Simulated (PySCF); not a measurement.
# How the numerical set-up moves the result for CH

The method stays; parts of the set-up, such as the basis or the Hamiltonian, are changed.

Method: method and basis as typed in the scripts; program: PySCF 2.14.0.

2 further runs of the same task are left out: 2 that didn't finish.

## Step 1: Where the work starts

CH: 2 atoms, charge 0, spin multiplicity 2.

Bond lengths: H1–C2 1.030 Å.

## Step 2: Base script

Contents of input.py:

```python
from pyscf import gto, dft

mol = gto.M(
    atom='H 0 0 0; C 0 0 1.03',
    basis='6-311++g**',
    charge=0,
    spin=1,
    verbose=3,
)
mf = dft.ROKS(mol, xc='hcth407')
mf.kernel()
mf.dip_moment()
print('orbital energies (hartree):', mf.mo_energy[..., max(0, mol.nelec[1]-3):mol.nelec[0]+3].round(4))
```

The run is started by

```sh
$ OMP_NUM_THREADS=1 python input.py
```

The log of this run is left out.

In short: E(SCF) = -38.473980 Eh, μ = 1.70 D.

The bond length is a typed value, not an optimised one.

## Step 3: Density fitting weigend

Run 1 changes density fitting: none → weigend.

input.py, as its differences from that of step 2:

```diff
@@ -10,2 +10,3 @@
 mf = dft.ROKS(mol, xc='hcth407')
+mf = mf.density_fit(auxbasis='weigend')
 mf.kernel()
```

The run is started by

```sh
$ OMP_NUM_THREADS=1 python input.py
```

Output:

```text
converged SCF energy = -38.4740450863237
Dipole moment(X, Y, Z, Debye):  0.00000,  0.00000, -1.69619
orbital energies (hartree): [-9.9921e+00 -6.0490e-01 -2.7790e-01 -1.8710e-01 -1.7400e-01 -1.5000e-03
  6.0900e-02]
```

It took 0.84 s on 1 thread of Intel Xeon Gold 6455B, shared host.

Result: E(SCF) = -38.474045 Eh (-0.0018 eV from the base), μ = 1.70 D.

## Step 4: Sto-3g

Run 2 changes basis set: 6-311++g** → sto-3g.

input.py, as its differences from that of step 2:

```diff
@@ -4,3 +4,3 @@
     atom='H 0 0 0; C 0 0 1.03',
-    basis='6-311++g**',
+    basis='sto-3g',
     charge=0,
```

The run is started by

```sh
$ OMP_NUM_THREADS=1 python input.py
```

Output:

```text
converged SCF energy = -37.961719849876
Dipole moment(X, Y, Z, Debye):  0.00000,  0.00000, -1.17373
orbital energies (hartree): [-9.6648 -0.5386 -0.1589 -0.0593 -0.0392  0.4689]
```

It took 0.74 s on 1 thread of Intel Xeon Gold 6455B, shared host.

This run: E(SCF) = -37.961720 Eh (+13.9393 eV from the base), μ = 1.17 D.

## Step 5: 6-31g*

Run 3 changes basis set: 6-311++g** → 6-31g*.

input.py, as its differences from that of step 2:

```diff
@@ -4,3 +4,3 @@
     atom='H 0 0 0; C 0 0 1.03',
-    basis='6-311++g**',
+    basis='6-31g*',
     charge=0,
```

The run is started by

```sh
$ OMP_NUM_THREADS=1 python input.py
```

Output:

```text
converged SCF energy = -38.4578280736916
Dipole moment(X, Y, Z, Debye): -0.00000, -0.00000, -1.53926
orbital energies (hartree): [-9.9806 -0.593  -0.2587 -0.1667 -0.1522  0.1235  0.5021]
```

It took 0.72 s on 1 thread of Intel Xeon Gold 6455B, shared host.

Outcome: E(SCF) = -38.457828 Eh (+0.4395 eV from the base), μ = 1.54 D.

## Step 6: Density fitting auto

Run 4 changes density fitting: none → auto.

input.py, as its differences from that of step 2:

```diff
@@ -10,2 +10,3 @@
 mf = dft.ROKS(mol, xc='hcth407')
+mf = mf.density_fit()
 mf.kernel()
```

The run is started by

```sh
$ OMP_NUM_THREADS=1 python input.py
```

Output:

```text
converged SCF energy = -38.47398751732
Dipole moment(X, Y, Z, Debye):  0.00000, -0.00000, -1.69516
orbital energies (hartree): [-9.9921e+00 -6.0490e-01 -2.7780e-01 -1.8710e-01 -1.7400e-01 -1.5000e-03
  6.1500e-02]
```

Wall time 0.85 s (1 thread of Intel Xeon Gold 6455B, shared host).

Outcome: E(SCF) = -38.473988 Eh (-0.0002 eV from the base), μ = 1.70 D.

## Step 7: All runs together

```csv
run,E(SCF) (hartree),from base (eV),SCF dipole (D),functions
base,-38.473980,0,1.70,29
density fitting weigend,-38.474045,-0.0018,1.70,29
sto-3g,-37.961720,+13.9393,1.17,6
6-31g*,-38.457828,+0.4395,1.54,16
density fitting auto,-38.473988,-0.0002,1.70,29
```

Wall time on 1 thread of Intel Xeon Gold 6455B, shared host, start-up included: base 0.87 s; density fitting weigend 0.84 s; sto-3g 0.74 s; 6-31g* 0.72 s; density fitting auto 0.85 s.

The largest comparable shift of the SCF energy, +13.939 eV, comes with the run “sto-3g”. sto-3g (6 functions) gives an energy 13.94 eV higher than 6-311++g** (29). 6-31g* (16 functions) gives an energy 0.44 eV higher than 6-311++g** (29).
